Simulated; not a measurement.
Program: an electronic-structure code.

Input file:

```yaml
crystal:
  periodic: [false, false, false]
  atoms:
    - { symbol: F, position_ang: [-0.426532, -2.009175, 1.297502] }
    - { symbol: Si, position_ang: [-0.28305, -1.369048, -0.201466] }
    - { symbol: Si, position_ang: [0.466764, 0.849753, -0.069098] }
    - { symbol: H, position_ang: [-1.618582, -1.506047, -0.873121] }
    - { symbol: H, position_ang: [0.548621, 1.362812, -1.471666] }
    - { symbol: H, position_ang: [-0.451974, 1.724955, 0.724229] }
    - { symbol: H, position_ang: [1.826054, 0.878648, 0.54792] }
magnetization:
  spin_polarized: true
  initial_magnetization: 1
basis:
  gaussian: { orbitals: def2-SVP }
hamiltonian:
  xc: pbe0
neb:
  order_check: false
  images: 5
  f_tol: 0.05
  max_iterations: 8
  initial_path: idpp
  max_displacement: 0.5
  optimiser: fire
  final_atoms:
    - { symbol: H, position_ang: [1.58287759, 1.02164976, 0.92608838] }
    - { symbol: H, position_ang: [-0.5431722, 1.98139237, 0.21352787] }
    - { symbol: H, position_ang: [0.9358538, 0.9341167, -1.42140744] }
    - { symbol: H, position_ang: [-1.92124596, -1.33043356, -0.40492609] }
    - { symbol: Si, position_ang: [0.43157247, 0.8696958, -0.01342144] }
    - { symbol: Si, position_ang: [-0.70456963, -1.1306771, 0.45138417] }
    - { symbol: F, position_ang: [0.27998493, -2.41384597, 0.20305456] }
```

Launched with:

```bash
$ dft run input.yaml --threads 1 --pin off --max-ram 2048MiB --backend cpu --events-out ev --progress --plain --runs-dir out
```

Task: What happens when this is run?

Result: The input was rejected before any iteration.

```
Error: 6 input errors — fix all and re-run
  1. invalid value for `neb.final_atoms`: atom 0 is H but atom 0 of crystal.atoms is F — the final endpoint must list the same atoms in the same order
  2. invalid value for `neb.final_atoms`: atom 1 is H but atom 1 of crystal.atoms is Si — the final endpoint must list the same atoms in the same order
  3. invalid value for `neb.final_atoms`: atom 2 is H but atom 2 of crystal.atoms is Si — the final endpoint must list the same atoms in the same order
  4. invalid value for `neb.final_atoms`: atom 4 is Si but atom 4 of crystal.atoms is H — the final endpoint must list the same atoms in the same order
  5. invalid value for `neb.final_atoms`: atom 5 is Si but atom 5 of crystal.atoms is H — the final endpoint must list the same atoms in the same order
  6. invalid value for `neb.final_atoms`: atom 6 is F but atom 6 of crystal.atoms is H — the final endpoint must list the same atoms in the same order
```

Time and hardware: the PBE0/def2-SVP path search behind this (7 atoms in its input) lasted 0.03 s of wall time on one thread of Arm Neoverse V1. The host was shared with other jobs. The program was a development build.
